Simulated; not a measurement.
# Redistribution: C3H8 + C4H7F → C2H5F + C5H10

Species: C3H8 (propane) `CCC`, singlet; C4H7F `C/C=C(/C)F`, singlet; C2H5F `CCF`, singlet; C5H10 `CC=C(C)C`, singlet. The partners trade CH3 for F; both sit on C, so the bond types are kept.

Shapes, held fixed at every level: PBE0-D4/def2-TZVP. Programs: an electronic-structure code. The zero-point and thermal change to 298 K, harmonic and unscaled (PBE0-D4/def2-TZVP), is +0.3 kJ/mol.

| level | kind | ΔH(298 K) (kJ/mol) | less CCSD(T)/CBS estimate |
| --- | --- | --- | --- |
| HF/def2-TZVPP | Hartree–Fock | +11.8 | +2.1 |
| r2SCAN-D4/def2-TZVPP | meta-GGA | +15.9 | +6.2 |
| BHLYP-D4/def2-TZVPP | global hybrid | +10.5 | +0.8 |
| wB97X-V/def2-TZVPP | range-separated hybrid | +13.6 | +3.9 |
| MP2/def2-SVP | perturbation theory | +16.7 | +7.0 |
| CCSD/def2-SVP | coupled cluster or CI | +16.6 | +6.9 |
| CCSD(T)/def2-TZVPP | coupled cluster or CI | +10.6 | +0.9 |
| CCSD(T)/CBS estimate | coupled cluster or CI | +9.7 | 0.0 |

The highest level, CCSD(T)/CBS estimate, gives ΔH(298 K) = +9.7 kJ/mol; the levels span +9.7 to +16.7. The column of differences is taken from that level and isn't an error. No measured value is set beside it here. The CBS estimate extrapolates MP2 from def2-TZVPP and def2-QZVPP and adds CCSD(T) − MP2 in the triple-zeta set, cores frozen.

Run times: 24 of the runs behind this (inputs of 8 to 15 atoms) took 0.85 s to 13 min of wall time each (median 5.2 s), on 2 to 4 threads of Arm Neoverse V1 or Intel Xeon 6975P-C (where recorded). Some hosts were shared, and the program was a development build.
